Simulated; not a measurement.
A nudged elastic band was laid between two geometries of CH5B + H2 (9 atoms, charge 0, multiplicity 1).

Method: RKS B3LYP-D4/def2-SVP.

- movable images: 5
- climbing image: yes
- spring: 5.0 eV/Å²
- optimiser: quadratic models (default)
- start path: through a guess of the saddle point
- force threshold: 0.05 eV/Å
- iteration limit: 60
- end points: relaxed

Image 0:

```xyz
9
Properties=species:S:1:pos:R:3
B -0.166 -0.547 0.578
C -0.588 0.902 0.191
H -0.801 -1.503 0.196
H 0.739 -0.744 1.356
H 1.463 -0.620 -1.543
H 1.594 -1.311 -1.249
H -1.132 0.994 -0.762
H -1.320 1.173 0.985
H 0.212 1.656 0.249
```

Image 6:

```xyz
9
Properties=species:S:1:pos:R:3
B 0.493 -1.509 0.330
C -0.404 1.222 -0.262
H -0.646 -1.880 0.212
H 0.897 -1.122 1.396
H 0.276 0.445 -0.652
H 1.253 -1.601 -0.601
H -1.156 1.441 -1.032
H -0.904 0.883 0.655
H 0.190 2.121 -0.045
```

Q: Which bonds break or form, and what moves?

A: Bonds broken: B1–C2, H5–H6. Bonds formed: B1–H6, C2–H5. CH5B + H2 becomes BH3 + CH4.

Q: Give the energies along the band, and the barrier.

A: The forces met the threshold. The highest image is number 3 of 0 to 6, 14.6 kcal/mol above the first end and 18.8 kcal/mol above the last; the last end lies 4.3 kcal/mol below the first. A vibrational analysis at the climbing image gives one clearly imaginary mode, 1091i cm⁻¹: a first-order saddle point. The orbitals stay closed-shell, which can raise the energy where a bond breaks towards radicals; this wasn't checked here.

```
image  path coordinate (Å)  energy (kcal/mol)  B1–C2 (Å)  H5–H6 (Å)  B1–H6 (Å)
    0                 0.00                0.0       1.56       0.76       2.65
    1                 0.64                0.5       1.57       0.76       2.10
    2                 1.28                2.5       1.61       0.80       1.56
    3                 1.93               14.6       1.78       1.11       1.29
    4                 2.46                1.8       2.14       1.57       1.22
    5                 2.99               -3.5       2.56       1.94       1.21
    6                 3.53               -4.3       2.94       2.27       1.20
```

Q: What is the geometry of the highest image?

A: 
```xyz
9
Properties=species:S:1:pos:R:3
B 0.213 -0.824 0.253
C -0.365 0.832 -0.059
H -0.711 -1.572 0.066
H 0.869 -0.796 1.263
H 0.571 -0.076 -0.700
H 1.054 -1.077 -0.691
H -0.972 0.979 -0.965
H -1.032 0.890 0.809
H 0.373 1.644 0.025
```

Q: What are the harmonic wavenumbers there?

A: 1091i, 208, 610, 683, 869, 971, 1003, 1054, 1112, 1149, 1251, 1296, 1455, 1464, 2218, 2423, 2587, 2668, 3048, 3138, 3162 cm⁻¹.

The band took 8 iterations and about 50 core-seconds.

Time of the run: 50 s on 1 CPU thread of a shared host.
